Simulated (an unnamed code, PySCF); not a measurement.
Breaking the O3–H5 bond in CH2O2 (SMILES O=CO) (multiplicity 1 held, fragments rigid). Energies count from the point at 0.972 Å.
Geometry at that point (charge 0, multiplicity 1):
```xyz
5

O     -0.61349     0.97602     0.15784
C     -0.37365    -0.18997     0.03505
O      0.84795    -0.71190    -0.16856
H     -1.11669    -0.99665     0.07137
H      1.48286     0.02347    -0.19600
```

R- and RO- levels are restricted; in cc, def2 and unpolarised 6-31G sets they are followed outwards from rest. Unrestricted levels (U-) break spin symmetry where that is lower. Curves can end on different states.

Cores are frozen in the correlated methods. Rows in 6-31G* carry no dispersion term and start afresh at each structure (6-31G* with six Cartesian d functions).

Codes used: unnamed code (Gaussian basis) for Hartree–Fock, density functionals and correlated methods; PySCF for 6-31G* rows. Each number belongs to the level named beside it.

Q: Give the energy at R = 3.110 Å at the level R-B3LYP/6-31G*.

A: 6.68 eV

Q: Estimate the energy at R = 3.110 Å that R-r2SCAN/cc-pVTZ returns for this input.

A: 6.50 eV

Q: Give the energy at R = 3.110 Å at the level U-MP2/cc-pVTZ.

A: 5.42 eV

Doubts at one or more of the structures used: a restricted determinant that unrestricted orbitals would lower (R-r2SCAN/cc-pVTZ, R-B3LYP/6-31G*); a spin-contaminated determinant (U-MP2/cc-pVTZ).

The unnamed code is a quantum-chemistry and plane-wave program.
